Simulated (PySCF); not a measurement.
# HCl (HCl): NMR shifts at several levels of theory, part 2 of 2

PySCF 2.14.0. Atoms count from 0. The steps go on from the part before.

### 9 NMR shieldings: B97-2/pcSseg-2

The job: settings as JSON, then the geometry in Å.

```
{"job": {"kind": "nmr", "xc": "B97-2", "basis": "pcSseg-2", "pop": false}, "charge": 0, "multiplicity": 1}
Cl     0.645278    -0.005613    -0.005897
H     -0.639768     0.008143    -0.022403
```

With the program's defaults for keys left out, this is: GIAO B97-2/pcSseg-2 NMR shielding, non-relativistic, gas phase.

The log of the run:

```text
coarse grid: 2248 points
cycle   1  E = -460.8542310644  dE = -4.338e-02  |g| = 2.051e-01  |ddm| = 8.004e-01
cycle   2  E = -460.8561851671  dE = -1.954e-03  |g| = 2.160e-01  |ddm| = 3.960e-01
cycle   3  E = -460.8673403882  dE = -1.116e-02  |g| = 1.399e-02  |ddm| = 1.842e-01
cycle   4  E = -460.8673653242  dE = -2.494e-05  |g| = 2.968e-03  |ddm| = 8.931e-03
cycle   5  E = -460.8673669318  dE = -1.608e-06  |g| = 1.157e-03  |ddm| = 2.603e-03
final grid: 17120 points
cycle   6  E = -460.8649062743  dE = -9.315e-06  |g| = 6.001e-03  |ddm| = 8.053e-03
cycle   7  E = -460.8649066870  dE = -4.126e-07  |g| = 4.194e-03  |ddm| = 5.969e-03
cycle   8  E = -460.8649093254  dE = -2.638e-06  |g| = 5.610e-04  |ddm| = 3.455e-03
cycle   9  E = -460.8649094072  dE = -8.180e-08  |g| = 5.719e-05  |ddm| = 4.990e-04
cycle  10  E = -460.8649094079  dE = -6.803e-10  |g| = 6.329e-06  |ddm| = 4.379e-05
converged SCF energy = -460.8649094079

GIAO shielding tensors (ppm)
atom      isotropic    diamagn.    paramagn.     s11        s22        s33       span
  0 Cl     936.594    1146.968    -210.375    830.210    830.210   1149.360    319.150
  1 H       30.648      29.134       1.513     23.555     23.555     44.834     21.279
```

It took 0.4 s on 1 thread, shared host.

Key values: δ Cl0 0, H1 0.71 ppm.

### 10 NMR shieldings: CAM-B3LYP/pcSseg-2

The job: settings as JSON, then the geometry in Å.

```
{"job": {"kind": "nmr", "xc": "CAM-B3LYP", "basis": "pcSseg-2", "pop": false}, "charge": 0, "multiplicity": 1}
Cl     0.645278    -0.005613    -0.005897
H     -0.639768     0.008143    -0.022403
```

With the program's defaults for keys left out, this is: GIAO CAM-B3LYP/pcSseg-2 NMR shielding, non-relativistic, gas phase.

The log of the run:

```text
coarse grid: 2248 points
cycle   1  E = -460.8275438871  dE = -7.232e-02  |g| = 2.105e-01  |ddm| = 7.719e-01
cycle   2  E = -460.8361070453  dE = -8.563e-03  |g| = 1.651e-01  |ddm| = 3.413e-01
cycle   3  E = -460.8421356308  dE = -6.029e-03  |g| = 1.484e-02  |ddm| = 1.268e-01
cycle   4  E = -460.8421569781  dE = -2.135e-05  |g| = 2.329e-03  |ddm| = 7.474e-03
cycle   5  E = -460.8421590438  dE = -2.066e-06  |g| = 6.924e-04  |ddm| = 3.903e-03
final grid: 17120 points
cycle   6  E = -460.8431485345  dE = -4.108e-06  |g| = 8.035e-04  |ddm| = 3.576e-03
cycle   7  E = -460.8431485687  dE = -3.428e-08  |g| = 2.316e-04  |ddm| = 5.944e-04
cycle   8  E = -460.8431485787  dE = -9.918e-09  |g| = 1.167e-04  |ddm| = 2.825e-04
cycle   9  E = -460.8431485811  dE = -2.394e-09  |g| = 6.893e-06  |ddm| = 8.720e-05
cycle  10  E = -460.8431485811  dE = -7.901e-12  |g| = 8.757e-07  |ddm| = 8.803e-06
converged SCF energy = -460.8431485811

GIAO shielding tensors (ppm)
atom      isotropic    diamagn.    paramagn.     s11        s22        s33       span
  0 Cl     934.424    1146.564    -212.140    827.137    827.138   1148.998    321.861
  1 H       30.533      29.112       1.422     23.428     23.428     44.744     21.316
```

Wall time 0.9 s (1 thread, shared host).

In short: δ Cl0 0, H1 0.80 ppm.

### 11 Shielding tensors: wB97X-D/pcSseg-2

The job: settings as JSON, then the geometry in Å.

```
{"job": {"kind": "nmr", "xc": "wB97X-D", "basis": "pcSseg-2", "pop": false}, "charge": 0, "multiplicity": 1}
Cl     0.645278    -0.005613    -0.005897
H     -0.639768     0.008143    -0.022403
```

With the program's defaults for keys left out, this is: GIAO wB97X-D/pcSseg-2 NMR shielding, non-relativistic, gas phase.

The log of the run:

```text
coarse grid: 2248 points
cycle   1  E = -460.8043235742  dE = -8.240e-02  |g| = 2.192e-01  |ddm| = 7.771e-01
cycle   2  E = -460.8153809286  dE = -1.106e-02  |g| = 1.508e-01  |ddm| = 3.269e-01
cycle   3  E = -460.8202484594  dE = -4.868e-03  |g| = 1.386e-02  |ddm| = 1.063e-01
cycle   4  E = -460.8202783702  dE = -2.991e-05  |g| = 2.611e-03  |ddm| = 1.116e-02
cycle   5  E = -460.8202821907  dE = -3.821e-06  |g| = 4.922e-04  |ddm| = 5.778e-03
final grid: 17120 points
cycle   6  E = -460.8284635727  dE = -3.419e-05  |g| = 2.506e-03  |ddm| = 1.282e-02
cycle   7  E = -460.8284644291  dE = -8.564e-07  |g| = 1.332e-03  |ddm| = 3.242e-03
cycle   8  E = -460.8284647804  dE = -3.513e-07  |g| = 3.014e-04  |ddm| = 1.271e-03
cycle   9  E = -460.8284647878  dE = -7.365e-09  |g| = 2.409e-05  |ddm| = 1.267e-04
cycle  10  E = -460.8284647880  dE = -1.423e-10  |g| = 8.431e-06  |ddm| = 2.698e-05
converged SCF energy = -460.8284647880

GIAO shielding tensors (ppm)
atom      isotropic    diamagn.    paramagn.     s11        s22        s33       span
  0 Cl     935.794    1146.646    -210.853    829.186    829.192   1149.004    319.817
  1 H       30.590      29.100       1.490     23.486     23.486     44.796     21.309
```

Wall time 0.7 s (1 thread, shared host).

This run: δ Cl0 0, H1 0.77 ppm.

### 12 Shielding tensors: LDA/pcSseg-1

The job: settings as JSON, then the geometry in Å.

```
{"job": {"kind": "nmr", "xc": "LDA", "basis": "pcSseg-1", "pop": false}, "charge": 0, "multiplicity": 1}
Cl     0.645278    -0.005613    -0.005897
H     -0.639768     0.008143    -0.022403
```

Level: GIAO LDA/pcSseg-1 NMR shielding, non-relativistic, gas phase.

The log of the run:

```text
coarse grid: 2248 points
cycle   1  E = -459.2830787313  dE = -2.627e-02  |g| = 2.079e-01  |ddm| = 9.809e-01
cycle   2  E = -459.2774730282  dE =  5.606e-03  |g| = 2.758e-01  |ddm| = 5.307e-01
cycle   3  E = -459.2965551163  dE = -1.908e-02  |g| = 1.640e-02  |ddm| = 2.898e-01
cycle   4  E = -459.2965968906  dE = -4.177e-05  |g| = 2.401e-03  |ddm| = 1.293e-02
cycle   5  E = -459.2965981625  dE = -1.272e-06  |g| = 8.935e-04  |ddm| = 2.632e-03
final grid: 17120 points
cycle   6  E = -459.2890254535  dE = -1.108e-06  |g| = 9.694e-04  |ddm| = 2.799e-03
cycle   7  E = -459.2890254384  dE =  1.509e-08  |g| = 9.745e-04  |ddm| = 1.785e-03
cycle   8  E = -459.2890257183  dE = -2.799e-07  |g| = 1.110e-04  |ddm| = 9.167e-04
cycle   9  E = -459.2890257202  dE = -1.984e-09  |g| = 1.268e-05  |ddm| = 1.144e-04
cycle  10  E = -459.2890257203  dE = -4.366e-11  |g| = 1.370e-06  |ddm| = 1.559e-05
converged SCF energy = -459.2890257203

GIAO shielding tensors (ppm)
atom      isotropic    diamagn.    paramagn.     s11        s22        s33       span
  0 Cl     944.986    1146.269    -201.283    843.041    843.041   1148.878    305.837
  1 H       30.247      28.204       2.043     23.268     23.268     44.206     20.938
```

Run time: 0.3 s. Hardware: 1 thread, shared host.

In short: δ Cl0 0, H1 0.58 ppm.

### 13 Shielding tensors: BLYP/pcSseg-1

The job: settings as JSON, then the geometry in Å.

```
{"job": {"kind": "nmr", "xc": "BLYP", "basis": "pcSseg-1", "pop": false}, "charge": 0, "multiplicity": 1}
Cl     0.645278    -0.005613    -0.005897
H     -0.639768     0.008143    -0.022403
```

Level: GIAO BLYP/pcSseg-1 NMR shielding, non-relativistic, gas phase.

The log of the run:

```text
coarse grid: 2248 points
cycle   1  E = -460.7663962538  dE = -2.297e-02  |g| = 2.037e-01  |ddm| = 9.998e-01
cycle   2  E = -460.7608232347  dE =  5.573e-03  |g| = 2.704e-01  |ddm| = 5.302e-01
cycle   3  E = -460.7790377064  dE = -1.821e-02  |g| = 1.366e-02  |ddm| = 2.884e-01
cycle   4  E = -460.7790747610  dE = -3.705e-05  |g| = 2.895e-03  |ddm| = 1.325e-02
cycle   5  E = -460.7790767634  dE = -2.002e-06  |g| = 8.536e-04  |ddm| = 3.141e-03
final grid: 17120 points
cycle   6  E = -460.7817384751  dE = -3.469e-06  |g| = 1.610e-03  |ddm| = 5.994e-03
cycle   7  E = -460.7817385514  dE = -7.625e-08  |g| = 1.608e-03  |ddm| = 3.314e-03
cycle   8  E = -460.7817391297  dE = -5.784e-07  |g| = 1.038e-04  |ddm| = 1.573e-03
cycle   9  E = -460.7817391309  dE = -1.113e-09  |g| = 5.114e-05  |ddm| = 1.219e-04
cycle  10  E = -460.7817391316  dE = -7.145e-10  |g| = 2.846e-06  |ddm| = 5.414e-05
converged SCF energy = -460.7817391316

GIAO shielding tensors (ppm)
atom      isotropic    diamagn.    paramagn.     s11        s22        s33       span
  0 Cl     920.860    1146.416    -225.556    806.606    806.606   1149.367    342.761
  1 H       31.251      29.073       2.179     24.531     24.531     44.692     20.161
```

It took 0.3 s on 1 thread, shared host.

In short: δ Cl0 0, H1 0.11 ppm.

### 14 Shielding tensors: BP86/pcSseg-1

The job: settings as JSON, then the geometry in Å.

```
{"job": {"kind": "nmr", "xc": "BP86", "basis": "pcSseg-1", "pop": false}, "charge": 0, "multiplicity": 1}
Cl     0.645278    -0.005613    -0.005897
H     -0.639768     0.008143    -0.022403
```

With the program's defaults for keys left out, this is: GIAO BP86/pcSseg-1 NMR shielding, non-relativistic, gas phase.

The log of the run:

```text
coarse grid: 2248 points
cycle   1  E = -460.8148553904  dE = -2.341e-02  |g| = 2.018e-01  |ddm| = 9.949e-01
cycle   2  E = -460.8102606499  dE =  4.595e-03  |g| = 2.611e-01  |ddm| = 5.118e-01
cycle   3  E = -460.8273995073  dE = -1.714e-02  |g| = 1.372e-02  |ddm| = 2.761e-01
cycle   4  E = -460.8274346339  dE = -3.513e-05  |g| = 3.441e-03  |ddm| = 1.322e-02
cycle   5  E = -460.8274375977  dE = -2.964e-06  |g| = 7.643e-04  |ddm| = 3.493e-03
final grid: 17120 points
cycle   6  E = -460.8312609583  dE = -4.090e-06  |g| = 3.650e-03  |ddm| = 4.283e-03
cycle   7  E = -460.8312604347  dE =  5.236e-07  |g| = 3.024e-03  |ddm| = 4.888e-03
cycle   8  E = -460.8312621480  dE = -1.713e-06  |g| = 5.583e-04  |ddm| = 3.336e-03
cycle   9  E = -460.8312621737  dE = -2.574e-08  |g| = 1.271e-05  |ddm| = 6.230e-04
cycle  10  E = -460.8312621737  dE = -4.599e-11  |g| = 3.247e-06  |ddm| = 1.447e-05
converged SCF energy = -460.8312621737

GIAO shielding tensors (ppm)
atom      isotropic    diamagn.    paramagn.     s11        s22        s33       span
  0 Cl     931.279    1146.427    -215.147    822.312    822.312   1149.214    326.902
  1 H       30.940      28.765       2.175     24.109     24.109     44.602     20.493
```

Run time: 0.3 s. Hardware: 1 thread, shared host.

In short: δ Cl0 0, H1 0.33 ppm.

### 15 Side by side: NMR shifts

Isotropic shieldings (ppm), with basis size and wall time:

```tsv
run	H1	Cl0	functions	time
PBE/pcSseg-2	30.88	934	57	0.7 s
KT2/pcSseg-2	30.85	943	57	0.7 s
KT3/pcSseg-2	31.02	937	57	0.7 s
B3LYP/pcSseg-2	30.82	927	57	0.6 s
mPW1PW91/pcSseg-2	30.56	938	57	0.5 s
WP04/pcSseg-2	31.21	900	57	0.6 s
B97-2/pcSseg-2	30.65	937	57	0.4 s
CAM-B3LYP/pcSseg-2	30.53	934	57	0.9 s
wB97X-D/pcSseg-2	30.59	936	57	0.7 s
LDA/pcSseg-1	30.25	945	29	0.3 s
BLYP/pcSseg-1	31.25	921	29	0.3 s
BP86/pcSseg-1	30.94	931	29	0.3 s
```

### 16 What came out

This closing draws on all 2 parts.

| quantity | value |
| --- | --- |
| point group | C∞v |
| rotational constants (main isotopes) | 312.33, 312.33 GHz |
| ¹H shifts against TMS (PBE/pcSseg-2) | 0.30 ppm |
| shieldings of Cl (PBE/pcSseg-2) | Cl0 933.9 ppm |
| range of the shielding of Cl0 | 900 to 945 ppm |

Single values in the summary come from the first run of each kind that ended normally (PBE/pcSseg-2), which need not be the best level. With PBE0/def2-SVP, its start was all but relaxed already: 2 steps gained 1.0 meV. At PBE/pcSseg-2: Shielding is most anisotropic at Cl0 (span 322 ppm, paramagnetic term -213 ppm). Across the 12 runs the shielding of Cl0 moves most, between 900 (WP04/pcSseg-2) and 945 ppm (LDA/pcSseg-1).
